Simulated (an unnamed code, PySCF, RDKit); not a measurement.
Noncovalent pair: C2H4 (SMILES C=C) (first 6 atoms) with C2H2 (SMILES C#C); geometry from B3LYP-D3(BJ)/def2-TZVP, rigid monomers moved along the line of their centres of mass till C2···H9 is 2.51 Å.
(charge 0, multiplicity 1):
```xyz
10

C     -0.7172    -0.1881    -0.1177
C      0.6038    -0.0871    -0.1616
H     -1.3570     0.6850    -0.1639
H     -1.2126    -1.1480    -0.0357
H      1.2435    -0.9603    -0.1174
H      1.0992     0.8726    -0.2454
C      0.0552     0.1347     3.3385
C      0.0977     0.2335     4.5312
H      0.0175     0.0473     2.2774
H      0.1356     0.3209     5.5895
```

Monomers are frozen at their geometry in the pair; levels with a basis set take the counterpoise correction.

Codes used: unnamed code (Gaussian basis) for Hartree–Fock, density functionals and correlated methods; PySCF for the dispersion terms; RDKit for the force fields. Values without a source in brackets are computed.

One of these levels gives -1.03 kcal/mol for the interaction energy. Name it.
A. r2SCAN-D4/def2-TZVPPD
B. HF/aug-cc-pVDZ
C. PBE/def2-TZVPPD
D. MMFF94

A, r2SCAN-D4/def2-TZVPPD. The others give 2.02 (MMFF94), 1.02 (HF/aug-cc-pVDZ), -0.57 (PBE/def2-TZVPPD)

The unnamed code is a quantum-chemistry and plane-wave program.
